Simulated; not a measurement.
Input file:

```yaml
crystal:
  periodic: [false, false, false]
  atoms:
    - {symbol: In, position_ang: [0.000000, 0.000000, 0.048303]}
    - {symbol: N, position_ang: [0.000000, 0.000000, -2.032231]}
    - {symbol: N, position_ang: [0.000000, 0.000000, 1.983927]}
basis:
  gaussian: {orbitals: def2-SVP}
magnetization: {spin_polarized: true, initial_magnetization: 3}
hamiltonian: {pseudopotentials: {relativity: none}}
correlation: {method: ccsd, electrons: outside_noble_gas}
multiplicity: 3
output: {forces: true}
```

```sh
$ dft run in.yaml --threads 1 --pin off --events-out ev --progress --plain --max-ram 2393MiB
```

Q: What does the program do with this input?

A: Refused. The input was made wrong on purpose (unknown input key), so the run isn't a sound calculation of what was asked.
```
Error: YAML parse error: error: line 12 column 1: unknown field `multiplicity`, expected one of crystal, accuracy, basis, kpoints, hamiltonian, magnetization, projection, total_charge, correlation, batch, efield, external_charges, scf, relax, neb, saddle, md, ramp, phonons, dielectric, real_time, elastic, magnetic_configurations, gw, evaluate, workflow, output, checkpoint, execution
  --> <input>:12:1
   |
10 | hamiltonian: {pseudopotentials: {relativity: none}}
11 | correlation: {method: ccsd, electrons: outside_noble_gas}
12 | multiplicity: 3
   | ^ unknown field `multiplicity`, expected one of crystal, accuracy, basis, kpoints, hamiltonian, magnetization, projection, total_charge, correlation, batch, efield, external_charges, scf, relax, neb, saddle, md, ramp, phonons, dielectric, real_time, elastic, magnetic_configurations, gw, evaluate, workflow, output, checkpoint, execution
13 | output: {forces: true}
   |
```

Run time: the CCSD/def2-SVP run behind this (3 atoms in its input) lasted 0.03 s of wall time on one thread of Arm Neoverse V2. The host was shared, and the program was a development build.
